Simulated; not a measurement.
The input, for the program:

```yaml
crystal:
  periodic: [false, false, false]
  atoms:
    - {symbol: Ta, position_ang: [0.000000, 0.000000, 1.477728]}
    - {symbol: N, position_ang: [0.000000, 0.000000, -0.230873]}
    - {symbol: H, position_ang: [0.000000, 0.000000, -1.246855]}
basis:
  gaussian: {orbitals: def2-mTZVP}
total_charge: 1
correlation: {method: sc_nevpt2, electrons: valence, active_space: {window: {electrons: 2, orbitals: 2}, states: [{multiplicity: 1, weights: [1, 1]}], root: 2}}
scf: {lower_state_search: light}
```

```sh
$ dft run in.yaml --threads 1 --pin off --events-out ev --progress --plain --max-ram 2393MiB
```

Question: How does this run end?

Answer: Refused. The input was made wrong on purpose (root beyond the states), so the run isn't a sound calculation of what was asked.
```
Error: the active space averages no state 2, counted from zero
```

The run behind this (3 atoms in its input) lasted 0.03 s of wall time on one thread of Arm Neoverse V1. The host was shared, so the time is rough. The program was a development build.
